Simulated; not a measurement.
Cost and result for the atomization energy of `C#CC(C)(F)Cl` (10 atoms, 9 bonds).

Cartesian coordinates in Å:
```
C -0.789 1.606 1.446
C -0.640 0.662 0.724
C -0.408 -0.477 -0.150
C 1.000 -0.538 -0.688
F -0.673 -1.631 0.534
Cl -1.574 -0.396 -1.516
H -0.934 2.442 2.089
H 1.225 0.363 -1.256
H 1.098 -1.411 -1.333
H 1.694 -0.620 0.150
```

Charge 0, multiplicity 1. Geometry: relaxed with PBE0-D4/def2-TZVP. Program: an electronic-structure code. All runs use 4 threads of an Arm Neoverse V1 on a shared host. Times are those of one run each, without the atoms' runs, and a repeat can differ threefold. Electronic energies, without spin–orbit coupling; frozen cores. CCSD(T)/CBS adds CCSD(T) − MP2 in def2-TZVPP to the MP2 limit, and its time is that of the two runs behind it. T1 = 0.011. B3LYP takes the VWN-RPA correlation (the form of Gaussian; ORCA's B3LYP/G).

CCSD(T)/CBS is a level of theory with its own doubt, some kJ/mol a heavy atom from the limit and from the frozen cores, so smaller differences don't rank the functionals.

```csv
level,functions,wall time
PBE-D4/def2-TZVPP (with forces),253,2.4 s
PBE0-D4/def2-TZVPP,253,2.9 s
r2SCAN-D4/def2-TZVPP (with forces),253,4.6 s
B3LYP-D4/def2-TZVPP (with forces),253,4.8 s
B2PLYP/def2-TZVPP,253,6 s
ωB97X-V/def2-TZVPP,253,7.5 s
ωB97M-V/def2-TZVPP (with forces),253,11 s
MP2/def2-QZVPP,475,23 s
CCSD(T)/def2-TZVPP,253,3 min
CCSD(T)/CBS(def2),–,3.4 min
```

Task: What atomization energy does each give, and how far from CCSD(T)/CBS? (An estimate is asked.)

Result: The calculation gave: 
| level | atomization (kJ/mol) | difference from CCSD(T)/CBS | per bond |
| --- | --- | --- | --- |
| PBE-D4/def2-TZVPP (with forces) | 4273.2 | 162.3 | 18.0 |
| PBE0-D4/def2-TZVPP | 4162.5 | 51.6 | 5.7 |
| r2SCAN-D4/def2-TZVPP (with forces) | 4138.6 | 27.7 | 3.1 |
| B3LYP-D4/def2-TZVPP (with forces) | 4105.5 | -5.4 | -0.6 |
| B2PLYP/def2-TZVPP | 4077.9 | -33.0 | -3.7 |
| ωB97X-V/def2-TZVPP | 4114.1 | 3.2 | 0.4 |
| ωB97M-V/def2-TZVPP (with forces) | 4131.7 | 20.8 | 2.3 |
| MP2/def2-QZVPP | 4198.6 | 87.7 | 9.7 |
| CCSD(T)/def2-TZVPP | 4003.3 | -107.6 | -12.0 |
| CCSD(T)/CBS(def2) | 4110.9 | 0.0 | 0.0 |

The D4 term adds +35.2 kJ/mol with B3LYP and +18.5 kJ/mol with PBE0; it sums over pairs of atoms, weighted by their polarisabilities, and B3LYP, whose exchange is more repulsive, gets the larger term. In def2-TZVPP, CCSD(T) changes the Hartree–Fock value by +1062.7 kJ/mol (the triples alone add +83.9 kJ/mol) and MP2 changes it by +1195.0 kJ/mol; breaking electron pairs costs correlation energy, which Hartree–Fock lacks. From PBE to PBE0 (25 % exact exchange), in def2-TZVPP and without D4, the atomization energy moves by −107.2 kJ/mol: exact exchange takes away binding that semilocal exchange gives to molecules.
